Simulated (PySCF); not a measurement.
# C5H6: runs on many settings, part 2 of 2

PySCF 2.14.0. Atoms count from 0. The steps go on from the part before.

## (6) Spin-spin couplings: wB97X-D/def2-TZVPP

Job settings and geometry (Å):

```
{"job": {"kind": "j", "xc": "wB97X-D", "basis": "def2-TZVPP", "scf": {"max_cycle": 99}}, "charge": 0, "multiplicity": 1}
C     -1.725967     0.150077    -0.377895
C     -0.618572    -0.455816     0.434049
C      0.648232    -0.166700     0.265067
C      1.733144     0.537951    -0.399261
C      2.061895    -0.291683     0.576104
H     -1.327543     0.847865    -1.110207
H     -2.285036    -0.624801    -0.903543
H     -2.424356     0.683342     0.267955
H     -0.914860    -1.164638     1.195462
H      2.040549     1.229264    -1.146559
H      2.817939    -0.742190     1.172865
```

Method: wB97X-D/def2-TZVPP indirect spin-spin coupling, non-relativistic, gas phase.

Log:

```text
final grid: 88272 points
cycle   1  E = -193.9830402655  dE =  9.679e-01  |g| = 3.257e-01  |ddm| = 2.519e+00
cycle   2  E = -193.9961892355  dE = -1.315e-02  |g| = 2.796e-01  |ddm| = 6.072e-01
cycle   3  E = -194.0157185713  dE = -1.953e-02  |g| = 4.053e-02  |ddm| = 2.329e-01
cycle   4  E = -194.0161319831  dE = -4.134e-04  |g| = 1.926e-02  |ddm| = 6.643e-02
cycle   5  E = -194.0162223924  dE = -9.041e-05  |g| = 3.799e-03  |ddm| = 2.413e-02
cycle   6  E = -194.0162270282  dE = -4.636e-06  |g| = 1.721e-03  |ddm| = 8.057e-03
cycle   7  E = -194.0162278694  dE = -8.412e-07  |g| = 3.900e-04  |ddm| = 2.475e-03
cycle   8  E = -194.0162279526  dE = -8.319e-08  |g| = 1.411e-04  |ddm| = 1.376e-03
cycle   9  E = -194.0162279592  dE = -6.614e-09  |g| = 5.337e-05  |ddm| = 2.950e-04
cycle  10  E = -194.0162279600  dE = -8.083e-10  |g| = 1.677e-05  |ddm| = 1.079e-04
converged SCF energy = -194.0162279600

Indirect spin-spin couplings (Hz)
  i      j    bonds     total        FC       PSO       DSO        SD
  0 C    1 C    1     40.155    40.584    -0.606     0.177         -
  0 C    2 C    2      2.489     2.717    -0.202    -0.026         -
  0 C    3 C    3      4.194     4.207     0.014    -0.027         -
  0 C    4 C    3      6.450     6.594    -0.059    -0.084         -
  0 C    5 H    1    108.392   106.443     1.341     0.608         -
  0 C    6 H    1    109.880   107.914     1.396     0.571         -
  0 C    7 H    1    109.698   107.730     1.397     0.571         -
  0 C    8 H    2      3.921     4.012     0.256    -0.347         -
  0 C    9 H    4      1.156     1.156     0.131    -0.131         -
  0 C   10 H    4      1.306     1.387     0.243    -0.324         -
  1 C    2 C    1    113.560   119.875    -6.540     0.225         -
  1 C    3 C    2     -3.345    -2.069    -1.172    -0.105         -
  1 C    4 C    2     -2.984    -1.768    -1.110    -0.106         -
  1 C    5 H    2     -4.789    -4.717     0.129    -0.201         -
  1 C    6 H    2     -5.715    -5.727     0.200    -0.187         -
  1 C    7 H    2     -5.831    -5.843     0.197    -0.185         -
  1 C    8 H    1    140.435   138.506     1.089     0.840         -
  1 C    9 H    3     -1.673    -1.265     0.003    -0.411         -
  1 C   10 H    3     -1.612    -1.224     0.013    -0.401         -
  2 C    3 C    1     16.886    18.726    -2.015     0.175         -
  2 C    4 C    1     18.305    20.164    -2.032     0.173         -
  2 C    5 H    3      7.084     7.327    -0.371     0.128         -
  2 C    6 H    3      5.367     5.499     0.198    -0.330         -
  2 C    7 H    3      5.307     5.438     0.197    -0.329         -
  2 C    8 H    2      4.352     5.695    -0.967    -0.375         -
  2 C    9 H    2      1.168     1.354     0.472    -0.658         -
  2 C   10 H    2      1.354     1.548     0.468    -0.662         -
  3 C    4 C    1     38.037    44.999    -7.084     0.122         -
  3 C    6 H    4     -0.451    -0.343     0.126    -0.234         -
  3 C    7 H    4     -0.447    -0.339     0.126    -0.234         -
  3 C    8 H    3     10.084    10.672    -0.056    -0.531         -
  3 C    9 H    1    207.569   208.099    -1.224     0.694         -
  3 C   10 H    2     -1.392    -0.517     0.047    -0.923         -
  4 C    5 H    4     -0.329    -0.110     0.053    -0.272         -
  4 C    6 H    4     -0.475    -0.373     0.211    -0.314         -
  4 C    7 H    4     -0.492    -0.389     0.211    -0.314         -
  4 C    8 H    3      4.772     4.981     0.017    -0.225         -
  4 C    9 H    2     -1.502    -0.620     0.038    -0.919         -
  4 C   10 H    1    210.152   210.706    -1.236     0.682         -
  5 H    6 H    2    -10.856   -10.699     2.615    -2.771         -
  5 H    7 H    2    -10.746   -10.589     2.616    -2.774         -
  5 H    8 H    3      8.999     9.601     2.397    -2.999         -
  5 H   10 H    5     -0.286     0.005     0.931    -1.222         -
  6 H    7 H    2    -12.930   -12.797     2.654    -2.788         -
  6 H    8 H    3      3.147     3.228     0.772    -0.853         -
  6 H    9 H    5     -0.705    -0.548     0.709    -0.865         -
  6 H   10 H    5     -0.472    -0.255     0.892    -1.110         -
  7 H    8 H    3      3.203     3.282     0.762    -0.841         -
  7 H    9 H    5     -0.706    -0.548     0.713    -0.871         -
  7 H   10 H    5     -0.473    -0.256     0.892    -1.109         -
  8 H    9 H    4      1.142     1.652     1.398    -1.908         -
  8 H   10 H    4      1.836     1.990     0.619    -0.773         -
  9 H   10 H    3      1.266     1.842     2.073    -2.648         -
```

Wall time 27 s (1 thread of Arm Neoverse V1, shared host); peak memory 1.1 GiB.

The cap on cycles was not reached: the SCF converged in 10 cycles.

The basis is not made for couplings: without tight functions at the nuclei these values are rough.

A choice of the couplings up to four bonds, sorted by the number of bonds, with means over like pairs; isotopes 13C, 1H:

| pair | bonds | J (Hz) | Fermi contact (Hz) | dihedral (°) |
| --- | --- | --- | --- | --- |
| C4–H10 | 1 | 210.2 | 210.7 | – |
| C3–H9 | 1 | 207.6 | 208.1 | – |
| C1–H8 | 1 | 140.4 | 138.5 | – |
| C1–C2 | 1 | 113.6 | 119.9 | – |
| C0–H5 | 1 | 109.3 | 107.4 | – |
| C0–C1 | 1 | 40.2 | 40.6 | – |
| C3–C4 | 1 | 38.0 | 45.0 | – |
| C2–C4 | 1 | 18.3 | 20.2 | – |
| C2–C3 | 1 | 16.9 | 18.7 | – |
| H5–H6 | 2 | -11.5 | -11.4 | – |
| C1–H5 | 2 | -5.4 | -5.4 | – |
| C2–H8 | 2 | 4.4 | 5.7 | – |
| C0–H8 | 2 | 3.9 | 4.0 | – |
| C1–C3 | 2 | -3.3 | -2.1 | – |
| C1–C4 | 2 | -3.0 | -1.8 | – |
| C0–C2 | 2 | 2.5 | 2.7 | – |
| C4–H9 | 2 | -1.5 | -0.6 | – |
| C3–H10 | 2 | -1.4 | -0.5 | – |
| C3–H8 | 3 | 10.1 | 10.7 | 180 |
| C0–C4 | 3 | 6.5 | 6.6 | -180 |
| C2–H5 | 3 | 5.9 | 6.1 | – |
| H5–H8 | 3 | 5.1 | 5.4 | – |
| C4–H8 | 3 | 4.8 | 5.0 | 0 |
| C0–C3 | 3 | 4.2 | 4.2 | 0 |
| C1–H9 | 3 | -1.7 | -1.3 | 0 |
| C1–H10 | 3 | -1.6 | -1.2 | 0 |
| H9–H10 | 3 | 1.3 | 1.8 | 0 |
| H8–H10 | 4 | 1.8 | 2.0 | – |
| C0–H10 | 4 | 1.3 | 1.4 | – |
| C0–H9 | 4 | 1.2 | 1.2 | – |
| H8–H9 | 4 | 1.1 | 1.7 | – |

Means hide unlike values in this fixed geometry: H5–H8 from 3.1 to 9.0 Hz. They hold only if the pairs exchange fast.

The spin-dipole term was not solved, so all couplings lack that part.

Joined with the shifts from before (BHandHLYP/IGLO-II, unscaled), the couplings predict the line list below for 400 MHz.

1H NMR δ 8.10 (t, J = 1.2 Hz, 1H), 8.01 (t, J = 1.6 Hz, 1H), 4.33 (qt, J = 5.1, 1.5 Hz, 1H), 1.84 (d, J = 5.1 Hz, 3H).

## (7) Summary of results

The summary covers parts 1 to 2.

| quantity | value |
| --- | --- |
| 13C shifts against TMS (BHandHLYP/IGLO-II) | 140.5, 139.6, 116.3, 76.2, 18.1 ppm |
| 1H shifts against TMS (BHandHLYP/IGLO-II, means over atoms taken as alike) | 8.10, 8.01, 4.33, 1.84 ppm |
| lowest singlet (PBE0/def2-SVPD) | 4.18 eV (296 nm), f = 0.016 |
| brightest single state of those computed | state 8, 7.52 eV, f = 0.723 |
| lowest triplet | 3.05 eV |
| largest coupling of the table (wB97X-D/def2-TZVPP) | 1J(C,H) C4–H10, 210.2 Hz |
| property runs in this session | 5, of which 0 failed and 2 gave unsound results |

Single values in the summary come from the first sound run of each kind (BHandHLYP/IGLO-II; PBE0/def2-SVPD; wB97X-D/def2-TZVPP), which need not be the best level. The lowest singlet, at 4.18 eV, is HOMO→LUMO 0.97 and is weak; of the 12 states computed, the strongest absorption comes from state 8 at 7.52 eV. The lowest triplet lies 1.13 eV below the lowest singlet. At PBE0/def2-SVPD, states above −ε(HOMO) (5.76 eV) lie where TDDFT describes them poorly and they hang on the basis; the brightest is among them. In the run at wB97X-D/def2-TZVPP, the largest coupling of the table is C4–H10, 210.2 Hz, of which the Fermi-contact term gives 210.7 Hz. Couplings from bases without tight functions are rough.
